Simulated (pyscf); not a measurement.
One insertion on the singlet surface with elements of a group swapped. ωB97M-D3(BJ)/def2-TZVP, eV, from the separated reactants. Optimised with ωB97X-D3(BJ)/def2-SVP in PySCF.

```
step                                       barrier  reaction energy  imaginary mode (i cm⁻¹)
-----------------------------------------  -------  ---------------  -----------------------
H₂P–In [singlet] + SiH₄ -> H₃Si–InH–PH₂       1.49            -0.03                      434
Ga–AsH₂ [singlet] + SiH₄ -> H₃Si–GaH–AsH₂        ?                ?                      392
H₂P–Ga [singlet] + SiH₄ → H₃Si–GaH–PH₂        1.06            -0.58                      377
```

Problem. Fill in the missing entries.

Solution. 
- Ga–AsH₂ [singlet] + SiH₄ -> H₃Si–GaH–AsH₂, barrier: 1.05
- Ga–AsH₂ [singlet] + SiH₄ -> H₃Si–GaH–AsH₂, reaction energy: -0.56

Row 1: On the reactant side the descent ends in a complex (not fully relaxed), 0.27 eV under the separated species and 1.54 eV under the saddle at ωB97X-D3(BJ)/def2-TZVP. Row 2: On the reactant side the descent ends in a complex (not fully relaxed), 0.27 eV under the separated species and 1.13 eV under the saddle at ωB97X-D3(BJ)/def2-TZVP. Row 3: On the reactant side the descent ends in a complex (not fully relaxed), 0.21 eV under the separated species and 1.07 eV under the saddle at ωB97X-D3(BJ)/def2-TZVP. Each row is the saddle that its search found. Elements up to Kr have no core potential and no relativistic terms here. Elements past Kr carry the def2 core potentials, without spin-orbit coupling.
